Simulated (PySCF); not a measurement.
**C5H12O (neopentyl alcohol) at 6 levels**

Aim: a comparison of 6 runs (HF/3-21G, B3LYP/6-31G*, BHLYP/6-31G*, CAM-B3LYP/6-31G*, PBE0/6-31G*, wB97X/6-31G*) of C5H12O (neopentyl alcohol). 

The results are computed with PySCF 2.14.0.

2 further runs of the same task are left out: 2 set aside as unsound or not needed.

## (1) The molecule

C5H12O: 18 atoms, total charge 0, spin state singlet. SMILES: `CC(C)(C)CO`. Geometry: relaxed at GFN2-xTB. This is one conformer, not always the lowest.

Some bond lengths: C1–C2 1.529 Å, C2–C3 1.529 Å, C2–C4 1.532 Å, C2–C5 1.543 Å, C5–O6 1.406 Å, C1–H7 1.087 Å, C1–H8 1.087 Å, C1–H9 1.088 Å, C3–H10 1.088 Å, C3–H11 1.087 Å, C3–H12 1.088 Å, C4–H13 1.089 Å, C4–H14 1.089 Å, C4–H15 1.087 Å, C5–H16 1.101 Å, C5–H17 1.092 Å. Some angles: C1–C2–C3 110.1°, C1–C2–C4 109.7°, C1–C2–C5 109.2°, C3–C2–C4 109.4°, C3–C2–C5 108.4°, C4–C2–C5 110.1°, C2–C5–O6 114.2°, C2–C1–H7 110.4°, C2–C1–H8 110.1°, C2–C1–H9 110.6°.

## (2) A single-point energy at HF/3-21G (run 1)

input.py reads:

```python
# CC(C)(C)CO
from pyscf import gto

molecule = gto.M(
    atom='''
C     -0.662859    -2.601208     1.232272
C      0.269891    -0.142259     0.034223
C      3.107598     0.167354     0.486604
C     -0.249047    -0.186762    -2.814142
C     -1.110876     2.108897     1.268403
O     -3.749954     2.067341     0.966387
H     -0.109680    -2.690743     3.209190
H     -2.712777    -2.700740     1.133174
H      0.128237    -4.228149     0.257059
H      3.806740     1.875837    -0.418555
H      4.129637    -1.440066    -0.283686
H      3.511584     0.289336     2.497991
H      0.206925     1.629208    -3.668128
H     -2.219994    -0.630054    -3.201763
H      0.904914    -1.627886    -3.716751
H     -0.326847     3.886222     0.523208
H     -0.798201     2.073143     3.308703
H     -4.125272     2.150527    -0.814189
''',
    max_memory=1860,
    basis='3-21g',
    spin=0,
    unit='bohr',
    verbose=3,
    charge=0,
)

mf = molecule.RHF()
mf.conv_tol = 1e-10
mf.kernel()
if not mf.converged:
    mf = mf.newton().run(mf.mo_coeff, mf.mo_occ)

energy = mf.e_tot
print(f'total energy: {energy:.8f} hartree')
```

Run with:

```
$ OMP_NUM_THREADS=1 python input.py
```

What it wrote:

```text
converged SCF energy = -269.686629586174
total energy: -269.68662959 hartree
```

Wall time 4.2 s (1 thread of Intel Xeon at 2.70GHz, shared host); peak memory 0.15 GiB.

## (3) The energy at B3LYP/6-31G(d) (spherical functions) (run 2)

input.py reads:

```python
# CC(C)(C)CO
from pyscf import gto, dft

mol = gto.Mole()
mol.atom = [
    ('C', (-0.350770, -1.376500, 0.652090)),
    ('C', (0.142820, -0.075280, 0.018110)),
    ('C', (1.644470, 0.088560, 0.257500)),
    ('C', (-0.131790, -0.098830, -1.489180)),
    ('C', (-0.587850, 1.115980, 0.671210)),
    ('O', (-1.984390, 1.093990, 0.511390)),
    ('H', (-0.058040, -1.423880, 1.698230)),
    ('H', (-1.435540, -1.429170, 0.599650)),
    ('H', (0.067860, -2.237440, 0.136030)),
    ('H', (2.014440, 0.992650, -0.221490)),
    ('H', (2.185310, -0.762050, -0.150120)),
    ('H', (1.858250, 0.153110, 1.321880)),
    ('H', (0.109500, 0.862140, -1.941090)),
    ('H', (-1.174770, -0.333410, -1.694300)),
    ('H', (0.478860, -0.861440, -1.966820)),
    ('H', (-0.172960, 2.056500, 0.276870)),
    ('H', (-0.422390, 1.097060, 1.750890)),
    ('H', (-2.183000, 1.138010, -0.430850)),
]
mol.basis = '6-31g*'
mol.max_memory = 1860
mol.charge = 0
mol.verbose = 3
mol.build()

mf = dft.RKS(mol)
mf.xc = 'b3lyp'
mf.grids.level = 5
mf.conv_tol = 1e-10
mf.kernel()
if not mf.converged:
    mf = mf.newton().run(mf.mo_coeff, mf.mo_occ)

etot = mf.e_tot
print('Final energy', etot)
```

Run with:

```
$ OMP_NUM_THREADS=1 python input.py
```

What it wrote:

```text
converged SCF energy = -272.971181189789
Final energy -272.97118118978875
```

Wall time 52 s (1 thread of Intel Xeon at 2.70GHz, shared host); peak memory 0.59 GiB.

## (4) The energy at BHLYP/6-31G(d) (spherical functions) (run 3)

job.py reads:

```python
# CC(C)(C)CO
from pyscf import gto, dft

system = gto.M(
    atom='''
C     -0.662859    -2.601208     1.232272
C      0.269891    -0.142259     0.034223
C      3.107598     0.167354     0.486604
C     -0.249047    -0.186762    -2.814142
C     -1.110876     2.108897     1.268403
O     -3.749954     2.067341     0.966387
H     -0.109680    -2.690743     3.209190
H     -2.712777    -2.700740     1.133174
H      0.128237    -4.228149     0.257059
H      3.806740     1.875837    -0.418555
H      4.129637    -1.440066    -0.283686
H      3.511584     0.289336     2.497991
H      0.206925     1.629208    -3.668128
H     -2.219994    -0.630054    -3.201763
H      0.904914    -1.627886    -3.716751
H     -0.326847     3.886222     0.523208
H     -0.798201     2.073143     3.308703
H     -4.125272     2.150527    -0.814189
''',
    spin=0,
    basis='6-31g*',
    max_memory=1860,
    verbose=3,
    unit='bohr',
)

ks = dft.RKS(system)
ks.xc = 'bhandhlyp'
ks.conv_tol = 1e-10
ks.grids.level = 5
ks.kernel()
if not ks.converged:
    ks = ks.newton().run(ks.mo_coeff, ks.mo_occ)

e_final = ks.e_tot
print('Final energy', e_final)
```

Run with:

```
$ OMP_NUM_THREADS=1 python job.py
```

What it wrote:

```text
converged SCF energy = -272.800606378123
Final energy -272.8006063781226
```

Wall time 68 s (1 thread of Intel Xeon at 2.70GHz, shared host); peak memory 0.59 GiB.

Runs 4 to 5 aren't shown in full; the table further down has their settings and results.

## (5) A single-point energy at wB97X/6-31G(d) (spherical functions) (run 6)

calc.py reads:

```python
from pyscf import gto, dft

system = gto.M(
    atom='''
C     -0.662859    -2.601208     1.232272
C      0.269891    -0.142259     0.034223
C      3.107598     0.167354     0.486604
C     -0.249047    -0.186762    -2.814142
C     -1.110876     2.108897     1.268403
O     -3.749954     2.067341     0.966387
H     -0.109680    -2.690743     3.209190
H     -2.712777    -2.700740     1.133174
H      0.128237    -4.228149     0.257059
H      3.806740     1.875837    -0.418555
H      4.129637    -1.440066    -0.283686
H      3.511584     0.289336     2.497991
H      0.206925     1.629208    -3.668128
H     -2.219994    -0.630054    -3.201763
H      0.904914    -1.627886    -3.716751
H     -0.326847     3.886222     0.523208
H     -0.798201     2.073143     3.308703
H     -4.125272     2.150527    -0.814189
''',
    basis='6-31g*',
    verbose=3,
    spin=0,
    unit='bohr',
    max_memory=1860,
)

mf = dft.RKS(system, xc='wb97x')
mf.grids.level = 5
mf.conv_tol = 1e-10
mf.kernel()
if not mf.converged:
    mf = mf.newton().run(mf.mo_coeff, mf.mo_occ)

e_tot = mf.e_tot
print('E = %.10f Eh' % e_tot)
```

Run with:

```
$ OMP_NUM_THREADS=1 python calc.py
```

What it wrote:

```text
converged SCF energy = -272.904299886724
E = -272.9042998867 Eh
```

It took 1.8 min on 1 thread of Intel Xeon at 2.70GHz, shared host; peak memory 0.59 GiB.

## (6) Overview of the runs

```csv
run,level,integration grid,energy (Eh),dipole moment (D),HOMO energy (eV),LUMO energy (eV),wall time
1,HF/3-21G,–,-269.686630,2.00,-11.16,6.41,4.2 s
2,B3LYP/6-31G* (spherical functions),5,-272.971181,1.60,-7.04,1.83,52 s
3,BHLYP/6-31G* (spherical functions),5,-272.800606,1.70,-8.93,3.04,68 s
4,CAM-B3LYP/6-31G* (spherical functions),5,-272.818993,1.64,-8.76,3.16,1.7 min
5,PBE0/6-31G* (spherical functions),5,-272.644216,1.63,-7.33,2.17,55 s
6,wB97X/6-31G* (spherical functions),5,-272.904300,1.65,-9.82,4.32,1.8 min
```

## (7) What came out

| quantity | value |
| --- | --- |
| run 6: total energy | -272.90430 Eh |
| run 6: dipole moment | 1.65 D |
| run 6: HOMO energy | -9.82 eV |
| run 6: LUMO energy | 4.32 eV |
| run 6: HOMO–LUMO gap | 14.14 eV |

The dipole moment (its size) runs from 1.60 D (B3LYP/6-31G*) to 2.00 D (HF/3-21G). The two ends differ in method and basis. The HOMO–LUMO gap runs from 8.87 eV (B3LYP/6-31G*) to 17.56 eV (HF/3-21G). Totals of different functionals can't be ranked against each other. All runs together took 6.5 min, the longest 1.8 min.
